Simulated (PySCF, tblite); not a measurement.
# C3H3NO: Lewis adducts, NMR shifts

What do calculations give for the Lewis adducts, NMR shifts of C3H3NO (`C#CC(N)=O`)?

Programs: tblite 0.8.0 and PySCF 2.14.0, with routines of our own; each step states its level. All values are computed. Atoms count from 0.

### 1 The system as given

8 atoms, charge 0, multiplicity 1; geometry from: start built from the parent or by distance geometry.

### 2 Optimising the geometry with GFN2-xTB

Job settings and geometry (Å):

```
{"job": {"kind": "relax", "xc": "GFN2-xTB", "basis": "xTB"}, "charge": 0, "multiplicity": 1}
C      2.047200     0.541300     0.210400
C      0.929300     0.011200     0.218700
C     -0.337500    -0.629600     0.270300
N     -1.433000     0.104000    -0.398000
O     -0.526900    -1.726000     0.833200
H      2.979600     1.007500     0.193400
H     -1.302300     0.505700    -1.346000
H     -2.338300     0.204800     0.124300
```

Started as:

```console
OMP_NUM_THREADS=1 python redox_run.py task.json out
```

This one command runs all jobs of the session in turn.

Standard output:

```text
step      E/eV     max force
  0    -403.49546    3.845
  1    -403.37506   10.883
  2    -403.81864    2.525
  3    -403.85369    2.483
  4    -403.91849    0.799
  5    -403.95587    0.742
  6    -403.99596    1.169
  7    -404.07114    1.112
  8    -404.11967    0.864
  9    -404.16126    0.580
 10    -404.18449    0.432
 11    -404.19731    0.339
 12    -404.21298    0.320
 13    -404.22457    0.370
 14    -404.23494    0.403
 15    -404.24542    0.378
 16    -404.26065    0.445
 17    -404.27828    0.372
 18    -404.28605    0.300
 19    -404.29251    0.308
 20    -404.30157    0.385
 21    -404.30973    0.300
 22    -404.31554    0.205
 23    -404.31686    0.137
 24    -404.31770    0.087
 25    -404.31836    0.055
 26    -404.31866    0.065
 27    -404.31899    0.074
 28    -404.31937    0.074
 29    -404.31971    0.045
 30    -404.31988    0.047
 31    -404.32000    0.045
 32    -404.32016    0.042
 33    -404.32042    0.058
 34    -404.32067    0.046
 35    -404.32080    0.025
 36    -404.32085    0.021
 37    -404.32088    0.017
 38    -404.32091    0.016
 39    -404.32092    0.010
```

Relaxation path: (not every step is listed) (the energy doesn't fall at every step)

```
step  energy from step 0 (eV)  largest force (eV/Å)
   0                   0.0000                3.8450
   1                   0.1204               10.8833
   2                  -0.3232                2.5246
   3                  -0.3582                2.4832
   4                  -0.4230                0.7985
   5                  -0.4604                0.7418
   6                  -0.5005                1.1695
   7                  -0.5757                1.1117
   8                  -0.6242                0.8639
  10                  -0.6890                0.4323
  12                  -0.7175                0.3199
  14                  -0.7395                0.4025
  16                  -0.7652                0.4446
  18                  -0.7906                0.3004
  20                  -0.8061                0.3851
  22                  -0.8201                0.2046
  24                  -0.8222                0.0866
  26                  -0.8232                0.0647
  28                  -0.8239                0.0738
  30                  -0.8244                0.0466
  32                  -0.8247                0.0423
  34                  -0.8252                0.0461
  35                  -0.8253                0.0245
  36                  -0.8254                0.0214
  37                  -0.8254                0.0170
  38                  -0.8255                0.0163
  39                  -0.8255                0.0097
```

Distances of close pairs at the start and the end, largest changes first:

```csv
bond,before (Å),after (Å),change (Å)
C2–N3,1.478,1.356,-0.122
N3–H7,1.050,1.006,-0.044
C2–O4,1.247,1.209,-0.038
C0–C1,1.237,1.199,-0.038
N3–H6,1.038,1.004,-0.034
C1–C2,1.421,1.449,+0.029
C0–H5,1.043,1.051,+0.008
```

The end geometry stands in the next job.

### 3 Vibrational analysis with GFN2-xTB

Job settings and geometry (Å):

```
{"job": {"kind": "ir", "xc": "GFN2-xTB", "basis": "xTB"}, "charge": 0, "multiplicity": 1}
C      2.011189     0.498785     0.124233
C      0.900215     0.051828     0.192553
C     -0.404438    -0.562067     0.338756
N     -1.372676     0.072012    -0.368739
O     -0.602884    -1.539042     1.022556
H      2.979042     0.901668     0.053969
H     -1.180222     0.882229    -0.929849
H     -2.312112    -0.286587    -0.327127
```

Standard output:

```text
mode    cm-1     km/mol
  1     149.7      6.90
  2     213.0      0.90
  3     301.8    251.68
  4     444.1      6.00
  5     543.3     28.68
  6     546.0      9.33
  7     623.4      1.93
  8     687.8     19.46
  9     727.5     43.68
 10     807.5      3.40
 11    1030.6     17.75
 12    1271.2    211.26
 13    1443.5    109.53
 14    1748.4    516.18
 15    2251.5     34.92
 16    3376.3      2.36
 17    3471.6     17.85
 18    3548.4      7.02
ZPE 138.680  H(298)-E 155.828  G(298)-E 64.556 kJ/mol  S 306.13 J/(mol K)
```

Which atoms move in the most intense modes:

| cm⁻¹ | km/mol | atoms |
| --- | --- | --- |
| 302 | 251.7 | H6 64 %, N3 19 %, H7 16 % |
| 543 | 28.7 | H7 66 %, H6 19 % |
| 688 | 19.5 | H5 74 %, C0 10 % |
| 728 | 43.7 | H5 44 %, C2 40 % |
| 1271 | 211.3 | C2 60 %, H7 19 %, N3 13 % |
| 1444 | 109.5 | H6 39 %, H7 33 %, N3 20 % |
| 1748 | 516.2 | C2 63 %, O4 34 % |
| 2252 | 34.9 | C1 58 %, C0 33 % |

### 4 Geometry optimisation at PBE0-D3(BJ)/ma-def2-SVP

The job, as its differences from that of step 3:

```diff
@@ -1,2 +1,2 @@
-{"job": {"kind": "ir", "xc": "GFN2-xTB", "basis": "xTB"}, "charge": 0, "multiplicity": 1}
+{"job": {"xc": "PBE0", "basis": "ma-def2-SVP", "d3": "d3bj", "grid": 1, "kind": "geom"}, "charge": 0, "multiplicity": 1}
 C      2.011189     0.498785     0.124233
```

Standard output:

```text
step   0  E = -245.58809064  max force = 0.019147
step   1  E = -245.58922134  max force = 0.003920
step   2  E = -245.58924649  max force = 0.000470
step   3  E = -245.58924777  max force = 0.000307
optimisation converged
```

It took 10 s on 1 thread of Arm Neoverse V1, shared host.

The steps of the relaxation:

```csv
step,energy from step 0 (eV),largest force component (eV/Å)
0,0.0000,0.9846
1,-0.0308,0.2016
2,-0.0315,0.0242
3,-0.0315,0.0158
```

Distances of close pairs at the start and the end, largest changes first:

| bond | before (Å) | after (Å) | change (Å) |
| --- | --- | --- | --- |
| C0–H5 | 1.051 | 1.076 | +0.025 |
| C1–C2 | 1.449 | 1.463 | +0.014 |
| C0–C1 | 1.199 | 1.211 | +0.012 |
| N3–H6 | 1.004 | 1.010 | +0.006 |
| N3–H7 | 1.006 | 1.012 | +0.006 |
| C2–O4 | 1.209 | 1.213 | +0.004 |
| C2–N3 | 1.356 | 1.358 | +0.002 |

The next job starts from the end point, and lists it.

```csv
at the end point,value
point group (found at 0.08 Å tolerance),Cs
"rotational constants (GHz, main isotopes)","11.477, 4.114, 3.028"
dipole moment (D),4.06
```

### 5 Harmonic vibrations (C₃H₃NO): PBE0-D3(BJ)/ma-def2-SVP

Job settings and geometry (Å):

```
{"job": {"xc": "PBE0", "basis": "ma-def2-SVP", "d3": "d3bj", "grid": 2, "kind": "hessian"}, "charge": 0, "multiplicity": 1}
C      2.029784     0.493319     0.121972
C      0.913134     0.029101     0.193906
C     -0.414510    -0.573521     0.313483
N     -1.392659     0.095668    -0.350001
O     -0.606087    -1.584673     0.956071
H      3.025656     0.895503     0.065161
H     -1.200381     0.932251    -0.882088
H     -2.335326    -0.270193    -0.310281
```

Standard output:

```text
coarse grid: 7272 points
cycle   1  E = -245.4117466446  dE =  8.290e-01  |g| = 8.058e-01  |ddm| = 4.157e+00
cycle   2  E = -244.8216846296  dE =  5.901e-01  |g| = 1.857e+00  |ddm| = 6.076e+00
cycle   3  E = -245.5421202862  dE = -7.204e-01  |g| = 2.000e-01  |ddm| = 4.848e+00
cycle   4  E = -245.5503555772  dE = -8.235e-03  |g| = 8.677e-02  |ddm| = 3.887e-01
cycle   5  E = -245.5517491767  dE = -1.394e-03  |g| = 3.264e-02  |ddm| = 1.215e-01
cycle   6  E = -245.5519861324  dE = -2.370e-04  |g| = 1.172e-02  |ddm| = 4.440e-02
cycle   7  E = -245.5520187713  dE = -3.264e-05  |g| = 3.469e-03  |ddm| = 1.325e-02
cycle   8  E = -245.5520215496  dE = -2.778e-06  |g| = 8.066e-04  |ddm| = 6.560e-03
final grid: 71944 points
cycle   9  E = -245.5892315232  dE = -2.358e-06  |g| = 1.051e-02  |ddm| = 5.425e-02
cycle  10  E = -245.5891524557  dE =  7.907e-05  |g| = 2.243e-02  |ddm| = 4.178e-02
cycle  11  E = -245.5892539190  dE = -1.015e-04  |g| = 1.035e-03  |ddm| = 3.103e-02
cycle  12  E = -245.5892541734  dE = -2.544e-07  |g| = 1.569e-04  |ddm| = 2.274e-03
cycle  13  E = -245.5892541750  dE = -1.607e-09  |g| = 1.407e-04  |ddm| = 2.994e-04
cycle  14  E = -245.5892541795  dE = -4.490e-09  |g| = 3.770e-05  |ddm| = 1.494e-04
cycle  15  E = -245.5892541798  dE = -3.072e-10  |g| = 1.252e-05  |ddm| = 4.809e-05
cycle  16  E = -245.5892541799  dE = -4.019e-11  |g| = 1.684e-06  |ddm| = 2.203e-05
converged SCF energy = -245.5892541799

mode    cm-1
  1     186.6
  2     257.0
  3     292.8
  4     494.3
  5     565.8
  6     608.4
  7     711.0
  8     743.1
  9     784.0
 10     814.5
 11    1092.1
 12    1366.4
 13    1594.6
 14    1817.6
 15    2234.5
 16    3473.9
 17    3628.2
 18    3774.6
ZPE 146.182  H(298)-E 162.537  G(298)-E 72.772 kJ/mol  S 301.08 J/(mol K)
```

It took 82 s on 1 thread of Arm Neoverse V1, shared host; peak memory 1.5 GiB.

Zero-point energy 146.18 kJ/mol (xTB gave 138.68).

### 6 Single point (C₃H₃NO): wB97X-D3(BJ)/ma-def2-TZVP

Geometry: PBE0-D3(BJ)/ma-def2-SVP.

The job, as its differences from that of step 5:

```diff
@@ -1,2 +1,2 @@
-{"job": {"xc": "PBE0", "basis": "ma-def2-SVP", "d3": "d3bj", "grid": 2, "kind": "hessian"}, "charge": 0, "multiplicity": 1}
+{"job": {"kind": "sp", "xc": "wB97X", "basis": "ma-def2-TZVP", "d3": "d3bj", "grid": 2}, "charge": 0, "multiplicity": 1}
 C      2.029784     0.493319     0.121972
```

Standard output:

```text
coarse grid: 7272 points
cycle   1  E = -246.0551204834  dE =  9.635e-01  |g| = 8.876e-01  |ddm| = 2.626e+00
cycle   2  E = -245.9078170472  dE =  1.473e-01  |g| = 1.331e+00  |ddm| = 3.316e+00
cycle   3  E = -246.2182666368  dE = -3.104e-01  |g| = 8.977e-02  |ddm| = 1.861e+00
cycle   4  E = -246.2198186312  dE = -1.552e-03  |g| = 4.792e-02  |ddm| = 1.486e-01
cycle   5  E = -246.2203091350  dE = -4.905e-04  |g| = 1.068e-02  |ddm| = 5.597e-02
cycle   6  E = -246.2203466159  dE = -3.748e-05  |g| = 5.203e-03  |ddm| = 2.487e-02
cycle   7  E = -246.2203564003  dE = -9.784e-06  |g| = 2.376e-03  |ddm| = 1.195e-02
final grid: 71944 points
cycle   8  E = -246.2102881911  dE = -3.090e-05  |g| = 5.907e-03  |ddm| = 1.333e-01
cycle   9  E = -246.2102842471  dE =  3.944e-06  |g| = 7.818e-03  |ddm| = 1.659e-02
cycle  10  E = -246.2102951039  dE = -1.086e-05  |g| = 3.583e-04  |ddm| = 9.053e-03
cycle  11  E = -246.2102951651  dE = -6.115e-08  |g| = 3.238e-04  |ddm| = 1.537e-03
cycle  12  E = -246.2102951902  dE = -2.515e-08  |g| = 9.555e-05  |ddm| = 6.873e-04
cycle  13  E = -246.2102951950  dE = -4.742e-09  |g| = 4.979e-05  |ddm| = 5.497e-04
converged SCF energy = -246.2102951950
```

Run time: 5.8 s. Hardware: 1 thread of Arm Neoverse V1, shared host; peak memory 0.77 GiB.

### 7 Optimising the geometry with GFN2-xTB

This step treats C₃H₄NO−, `C#C[C@H](N)[O-]`.

Job settings and geometry (Å):

```
{"job": {"kind": "relax", "xc": "GFN2-xTB", "basis": "xTB"}, "charge": -1, "multiplicity": 1}
C      2.046000     0.487200     0.116700
C      0.902400     0.037800     0.170900
C     -0.397100    -0.581100     0.316700
N     -1.395200     0.110300    -0.370600
O     -0.609300    -1.588500     0.967400
H      3.014700     0.893800     0.056400
H     -1.200000     0.938100    -0.893100
H     -2.323900    -0.261200    -0.305300
H     -0.181100    -1.192700    -0.576600
```

Standard output:

```text
step      E/eV     max force
  0    -419.56940    9.239
  1    -420.77317    4.925
  2    -421.14697    7.291
  3    -421.85308    2.820
  4    -422.07190    1.360
  5    -422.16936    1.333
  6    -422.25172    0.485
  7    -422.26744    0.366
  8    -422.28127    0.371
  9    -422.29808    0.413
 10    -422.31236    0.345
 11    -422.32022    0.283
 12    -422.32588    0.251
 13    -422.33091    0.213
 14    -422.33464    0.198
 15    -422.33698    0.118
 16    -422.33847    0.131
 17    -422.34004    0.150
 18    -422.34285    0.241
 19    -422.34730    0.322
 20    -422.35221    0.276
 21    -422.35652    0.234
 22    -422.36007    0.151
 23    -422.36209    0.180
 24    -422.36417    0.161
 25    -422.36603    0.123
 26    -422.36726    0.114
 27    -422.36820    0.119
 28    -422.36907    0.117
 29    -422.36985    0.117
 30    -422.37037    0.079
 31    -422.37095    0.085
 32    -422.37180    0.124
 33    -422.37305    0.161
 34    -422.37418    0.126
 35    -422.37502    0.084
 36    -422.37586    0.113
 37    -422.37715    0.192
 38    -422.37931    0.279
 39    -422.38250    0.371
 40    -422.37575    0.621
 41    -422.38610    0.151
 42    -422.38751    0.089
 43    -422.38827    0.243
 44    -422.38910    0.106
 45    -422.38987    0.072
 46    -422.39138    0.089
 47    -422.39206    0.147
 48    -422.39286    0.140
 49    -422.39419    0.080
 50    -422.39166    0.538
 51    -422.39642    0.167
 52    -422.39803    0.106
 53    -422.38247    1.135
 54    -422.40089    0.096
 55    -422.40261    0.129
 56    -422.38651    1.051
 57    -422.40507    0.135
 58    -422.40693    0.168
 59    -422.38886    1.118
 60    -422.40974    0.172
 61    -422.41181    0.201
 62    -422.39446    1.203
 63    -422.41570    0.202
 64    -422.41835    0.235
 65    -422.40406    1.255
 66    -422.42435    0.278
 67    -422.42800    0.321
 68    -422.41893    1.265
 69    -422.43750    0.332
 70    -422.44246    0.362
 71    -422.43875    1.221
 72    -422.45586    0.307
 73    -422.46188    0.321
 74    -422.45788    1.206
 75    -422.47580    0.197
 76    -422.48196    0.244
 77    -422.46758    1.190
 78    -422.49282    0.291
 79    -422.49819    0.165
 80    -422.47998    1.209
 81    -422.50634    0.144
 82    -422.51030    0.136
 83    -422.49791    1.098
 84    -422.51681    0.150
 85    -422.51962    0.154
 86    -422.52255    0.574
 87    -422.52665    0.193
 88    -422.52902    0.128
 89    -422.53586    0.158
 90    -422.53836    0.134
 91    -422.54020    0.128
 92    -422.54160    0.138
 93    -422.54278    0.119
 94    -422.54429    0.096
 95    -422.54560    0.088
 96    -422.54649    0.067
 97    -422.54718    0.056
 98    -422.54828    0.098
 99    -422.54883    0.056
100    -422.54916    0.125
101    -422.54932    0.077
102    -422.54955    0.085
103    -422.54986    0.061
104    -422.55011    0.085
105    -422.55031    0.056
106    -422.55053    0.035
107    -422.55077    0.049
108    -422.55092    0.030
109    -422.55098    0.031
110    -422.55101    0.019
111    -422.55104    0.012
112    -422.55106    0.012
113    -422.55107    0.006
```

The steps of the relaxation: (not every step is listed)

```csv
step,energy from step 0 (eV),largest force (eV/Å)
0,0.0000,9.2386
1,-1.2038,4.9254
2,-1.5776,7.2914
3,-2.2837,2.8198
4,-2.5025,1.3605
5,-2.6000,1.3329
6,-2.6823,0.4852
7,-2.6980,0.3660
8,-2.7119,0.3714
18,-2.7735,0.2409
28,-2.7997,0.1168
38,-2.8099,0.2789
48,-2.8235,0.1400
58,-2.8375,0.1678
68,-2.8495,1.2646
78,-2.9234,0.2906
88,-2.9596,0.1284
98,-2.9789,0.0984
108,-2.9815,0.0298
109,-2.9816,0.0311
110,-2.9816,0.0190
111,-2.9816,0.0120
112,-2.9817,0.0120
113,-2.9817,0.0057
```

Close pairs (by a distance rule), those that changed most:

```
 bond  before (Å)  after (Å)  change (Å)
C2–N3       1.395      1.538      +0.143
C2–O4       1.218      1.292      +0.074
C1–C2       1.447      1.498      +0.051
C2–H8       1.104      1.150      +0.046
C0–C1       1.230      1.201      -0.029
N3–H6       0.998      1.020      +0.022
N3–H7       1.002      1.020      +0.018
C0–H5       1.052      1.055      +0.003
```

The next job starts from the end point, and lists it.

### 8 Harmonic vibrations with GFN2-xTB

Job settings and geometry (Å):

```
{"job": {"kind": "ir", "xc": "GFN2-xTB", "basis": "xTB"}, "charge": -1, "multiplicity": 1}
C      1.977597     0.520277     0.464003
C      0.968991     0.018171     0.047041
C     -0.277854    -0.767229    -0.219915
N     -1.316869     0.301249    -0.601721
O     -0.606539    -1.556330     0.748443
H      2.870409     0.978956     0.788945
H     -2.183541    -0.212481    -0.759410
H     -1.479903     0.841493     0.248285
H     -0.095628    -1.280563    -1.233215
```

Standard output:

```text
mode    cm-1     km/mol
  1     137.3      8.01
  2     160.5      0.85
  3     252.4     53.33
  4     412.9     22.79
  5     474.5     10.89
  6     539.0      5.37
  7     610.3      5.46
  8     642.7     11.70
  9     771.3    123.08
 10     825.1    146.59
 11    1052.1     17.11
 12    1066.5     33.58
 13    1265.0    412.57
 14    1277.8    129.20
 15    1335.5    156.46
 16    1590.1     13.09
 17    2208.4    171.75
 18    2242.7    408.47
 19    3287.8     67.83
 20    3325.5     40.09
 21    3344.7     58.28
ZPE 160.431  H(298)-E 178.380  G(298)-E 85.102 kJ/mol  S 312.86 J/(mol K)
```

The strongest bands and the atoms that carry them (share of the mass-weighted mode):

```csv
cm⁻¹,km/mol,atoms
771,123.1,"C2 43 %, N3 24 %"
825,146.6,"C2 52 %, N3 12 %"
1265,412.6,"C2 45 %, O4 39 %, H8 10 %"
1278,129.2,"H8 59 %, C2 17 %"
1336,156.5,"H8 82 %, C2 13 %"
2208,171.8,"C1 36 %, H8 33 %, C0 23 %"
2243,408.5,"H8 62 %, C1 21 %, C0 11 %"
3288,67.8,"H5 86 %, C0 13 %"
```

### 9 Optimising the geometry at PBE0-D3(BJ)/ma-def2-SVP

This step treats C₃H₄NO−, `C#C[C@H](N)[O-]`.

The job, as its differences from that of step 8:

```diff
@@ -1,2 +1,2 @@
-{"job": {"kind": "ir", "xc": "GFN2-xTB", "basis": "xTB"}, "charge": -1, "multiplicity": 1}
+{"job": {"xc": "PBE0", "basis": "ma-def2-SVP", "d3": "d3bj", "grid": 1, "kind": "geom"}, "charge": -1, "multiplicity": 1}
 C      1.977597     0.520277     0.464003
```

Standard output:

```text
step   0  E = -246.17594263  max force = 0.026439
step   1  E = -246.17807922  max force = 0.005741
step   2  E = -246.17836150  max force = 0.002608
step   3  E = -246.17848159  max force = 0.002508
step   4  E = -246.17853629  max force = 0.000817
step   5  E = -246.17854200  max force = 0.000409
step   6  E = -246.17854616  max force = 0.000251
optimisation converged
```

Run time: 21 s. Hardware: 1 thread of Arm Neoverse V1, shared host.

Relaxation path:

```csv
step,energy from step 0 (eV),largest force component (eV/Å)
0,0.0000,1.3595
1,-0.0581,0.2952
2,-0.0658,0.1341
3,-0.0691,0.1290
4,-0.0706,0.0420
5,-0.0707,0.0210
6,-0.0708,0.0129
```

Close pairs (by a distance rule), those that changed most:

```csv
bond,before (Å),after (Å),change (Å)
C2–N3,1.538,1.507,-0.032
C2–O4,1.292,1.311,+0.019
C0–C1,1.201,1.220,+0.019
C0–H5,1.055,1.073,+0.018
C1–C2,1.498,1.513,+0.015
C2–H8,1.150,1.137,-0.014
N3–H7,1.020,1.024,+0.003
N3–H6,1.020,1.022,+0.002
```

The end geometry stands in the next job.

```
                         at the end point                value
  point group (found at 0.08 Å tolerance)                   C1
rotational constants (GHz, main isotopes)  9.826, 3.943, 3.013
```

### 10 Harmonic vibrations (C₃H₄NO−): PBE0-D3(BJ)/ma-def2-SVP

Job settings and geometry (Å):

```
{"job": {"xc": "PBE0", "basis": "ma-def2-SVP", "d3": "d3bj", "grid": 2, "kind": "hessian"}, "charge": -1, "multiplicity": 1}
C      1.894099     0.693224     0.638416
C      0.920050     0.074580     0.242036
C     -0.264622    -0.776526    -0.159198
N     -1.216102     0.165985    -0.849929
O     -0.765169    -1.476245     0.829903
H      2.746747     1.231600     1.005847
H     -2.004292    -0.436305    -1.095466
H     -1.588567     0.751860    -0.097718
H      0.133482    -1.391217    -1.028778
```

Standard output:

```text
coarse grid: 7888 points
cycle   1  E = -245.9386813482  dE =  5.744e-01  |g| = 9.294e-01  |ddm| = 4.017e+00
cycle   2  E = -242.0486001862  dE =  3.890e+00  |g| = 3.012e+00  |ddm| = 1.220e+03
cycle   3  E = -246.0521414773  dE = -4.004e+00  |g| = 5.617e-01  |ddm| = 1.220e+03
cycle   4  E = -246.1193212375  dE = -6.718e-02  |g| = 2.987e-01  |ddm| = 1.553e+00
cycle   5  E = -246.1307210326  dE = -1.140e-02  |g| = 1.930e-01  |ddm| = 1.550e+00
cycle   6  E = -246.1397055051  dE = -8.984e-03  |g| = 4.754e-02  |ddm| = 3.618e-01
cycle   7  E = -246.1401866241  dE = -4.811e-04  |g| = 1.532e-02  |ddm| = 1.289e-01
cycle   8  E = -246.1402389411  dE = -5.232e-05  |g| = 2.422e-03  |ddm| = 4.078e-02
cycle   9  E = -246.1402403638  dE = -1.423e-06  |g| = 5.829e-04  |ddm| = 1.284e-02
final grid: 77312 points
cycle  10  E = -246.1785785683  dE = -1.064e-05  |g| = 9.778e-03  |ddm| = 8.112e-02
cycle  11  E = -246.1785295735  dE =  4.899e-05  |g| = 1.846e-02  |ddm| = 1.284e-01
cycle  12  E = -246.1785973898  dE = -6.782e-05  |g| = 1.535e-03  |ddm| = 1.029e-01
cycle  13  E = -246.1785979581  dE = -5.684e-07  |g| = 1.790e-04  |ddm| = 9.674e-03
cycle  14  E = -246.1785979628  dE = -4.660e-09  |g| = 1.164e-04  |ddm| = 6.878e-04
cycle  15  E = -246.1785979657  dE = -2.920e-09  |g| = 3.852e-05  |ddm| = 2.244e-04
cycle  16  E = -246.1785979660  dE = -2.786e-10  |g| = 1.986e-05  |ddm| = 1.300e-04
cycle  17  E = -246.1785979661  dE = -1.038e-10  |g| = 2.528e-06  |ddm| = 7.539e-05
cycle  18  E = -246.1785979661  dE = -1.592e-12  |g| = 8.839e-07  |ddm| = 1.328e-05
converged SCF energy = -246.1785979661

mode    cm-1
  1     192.3
  2     224.6
  3     300.0
  4     446.8
  5     547.0
  6     603.1
  7     605.0
  8     631.9
  9     794.0
 10     881.7
 11    1057.8
 12    1140.8
 13    1277.4
 14    1333.1
 15    1354.9
 16    1617.3
 17    2160.5
 18    2662.0
 19    3478.2
 20    3480.6
 21    3565.2
ZPE 169.596  H(298)-E 186.485  G(298)-E 95.575 kJ/mol  S 304.91 J/(mol K)
```

It took 1.8 min on 1 thread of Arm Neoverse V1, shared host; peak memory 1.6 GiB.

Zero-point energy 169.60 kJ/mol (xTB gave 160.43).

(Continued in part 2 of 3.)
